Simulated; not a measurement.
Basis-set series for C2H3NO3 (`N#COC(O)O`). Total charge 0; spin multiplicity 1. All single points use the PBE0-D4/def2-TZVP geometry. It is one conformer, not always the lowest.

```xyz
9

N    -0.1655   -0.1945   -2.6923
C     0.1455   -0.5557   -1.6383
O     0.4709   -0.9137   -0.4570
C    -0.2255   -0.1011    0.6090
O     0.2765   -0.4994    1.7819
O     0.0184    1.2186    0.3920
H    -1.2767   -0.3913    0.5336
H     1.1293   -0.0655    1.9152
H    -0.3730    1.5025   -0.4440
```

| functional | basis | functions | energy (Eh) | HOMO (eV) | LUMO (eV) |
| --- | --- | --- | --- | --- | --- |
| PBE0-D4 | def2-SVP | 99 | -357.74726 | -8.64 | 1.01 |
| PBE0-D4 | def2-TZVPP | 228 | -358.17037 | -8.76 | 0.42 |
| ωB97M-V | def2-SVP | 99 | -358.02315 | -10.94 | 2.80 |
| ωB97M-V | def2-TZVPP | 228 | -358.45740 | -11.10 | 1.99 |

(1) Give the rows for def2-QZVPP. (An estimate is asked.)

Answers

(1) Computed: 
```
functional       basis  functions  energy (Eh)  HOMO (eV)  LUMO (eV)
   PBE0-D4  def2-QZVPP        432   -358.18931      -8.80       0.07
   ωB97M-V  def2-QZVPP        432   -358.47529     -11.14       1.38
```

Positive LUMOs are unbound and depend on the basis.

Wall-clock times of runs on this molecule (9 atoms): PBE0-D4/def2-SVP single point, 0.7 s; wB97M-V/def2-SVP single point, 2 s; B97M-V/def2-TZVPP single point, 3.6 s; wB97M-V/def2-TZVPP single point, 4.9 s; wB97M-V/def2-QZVPP single point, 8.5 s; PBE0-D4/def2-TZVP vibrational analysis, 86 s. They ran on 4 threads (processor not recorded). The program was a development build.
